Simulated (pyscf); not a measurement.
•O–CH₂–CH₂–OH (SMILES [O]CCO) → •H₂C–CH₂–O–OH (SMILES [CH2]COO), a group migration (doublet surface; C–O broken, O–O formed). Structures and frequencies: ωB97X-D3(BJ)/def2-SVP in PySCF. Energies in eV from the reactant's lowest minimum found.

Small-basis levels: PySCF, no dispersion term, spherical d functions. AM1 to PM7: differences of heats of formation from MOPAC. Open shells are spin-unrestricted. 

```json
[
 {"level": "SVWN5/6-31G*", "barrier": "3.14", "reaction energy": "+2.34"},
 {"level": "PBE/6-31G*", "barrier": "3.07", "reaction energy": "+2.25"},
 {"level": "B3LYP/STO-3G", "barrier": "3.06", "reaction energy": "+1.48"},
 {"level": "B3LYP/LANL2DZ", "barrier": "3.18", "reaction energy": "+2.25"},
 {"level": "M06-2X/6-31G*", "barrier": "4.12", "reaction energy": "+2.38"},
 {"level": "PBE/def2-SVP", "barrier": "3.18", "reaction energy": "+2.28"},
 {"level": "PM7", "barrier": "3.49", "reaction energy": "+2.10"},
 {"level": "ωB97M-D3(BJ)/def2-TZVP", "barrier": "3.86", "reaction energy": "+2.37"}
]
```

Against the last row the barrier runs from -0.80 (B3LYP/STO-3G) to +0.25 eV (M06-2X/6-31G*). ωB97M-D3(BJ)/def2-TZVP has limits of its own. The same reactants have a lower exit, to H₂C=O + •H₂C–OH (no saddle counted: cutting one bond, which may have a small barrier of its own, costs +0.62 eV at ωB97M-D3(BJ), against +3.86 eV here). •O–CH₂–CH₂–OH lies 0.46 eV over its isomer H₃C–CH(O•)–OH (electronic energy, ωB97M-D3(BJ)). •H₂C–CH₂–O–OH lies 2.83 eV over its isomer H₃C–CH(O•)–OH (electronic energy, ωB97M-D3(BJ)). One saddle was located; it need not be the lowest between these sides.
